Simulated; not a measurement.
Molecule: NH (charge 0, triplet). SMILES: [NH]
Geometry: optimised at B3LYP-D3(BJ)/def2-TZVP.

Wanted: vertical singlet-triplet gap (E(singlet) - E(triplet); the singlet is one closed-shell determinant, which may describe it poorly; each state is the SCF solution reached for its spin; for the singlet the Hartree-Fock reference is unstable and T1 is 0.008), in kcal/mol. Correlated levels leave the core frozen; radicals and triplets are spin-unrestricted; no spin-orbit term is included. Non-relativistic. Basis-set limits of correlation are two-point, X^-3; Hartree-Fock from the larger set. The bracket is a focal-point correction in the basis named.

| level | program | vertical singlet-triplet gap (kcal/mol) | minus last row |
|---|---|---|---|
| HF/aug-cc-pVDZ | unnamed code | 66.7 | 23.9 |
| HF/def2-QZVPPD | unnamed code | 66.6 | 23.8 |
| PBE0/def2-TZVPD | unnamed code | 55.9 | 13.1 |
| BHLYP/def2-TZVPD | unnamed code | 52.8 | 10.0 |
| wB97X-V/def2-TZVPD | unnamed code | 48.1 | 5.3 |
| MP2/def2-QZVPPD | unnamed code | 52.1 | 9.3 |
| MP2/CBS(def2-TZVPPD,def2-QZVPPD) | unnamed code | 51.3 | 8.5 |
| RI-MP2/aug-cc-pVQZ | unnamed code | 51.8 | 9.0 |
| SCS-MP2/aug-cc-pVQZ | unnamed code | 45.9 | 3.1 |
| SCS-MP2/def2-QZVPPD | unnamed code | 46.3 | 3.5 |
| CCSD/aug-cc-pVTZ | unnamed code | 46.8 | 4.0 |
| CCSD/CBS(aug-cc-pVTZ,aug-cc-pVQZ) | unnamed code | 45.8 | 3.0 |
| CCSD(T)/aug-cc-pVTZ | unnamed code | 43.7 | 0.9 |
| RI-MP2/CBS(def2-TZVPPD,def2-QZVPPD)+[CCSD(T)-MP2]/def2-SVPD | unnamed code | 41.2 | -1.6 |
| CCSD(T)/CBS(aug-cc-pVTZ,aug-cc-pVQZ) | unnamed code | 42.8 | 0.0 |
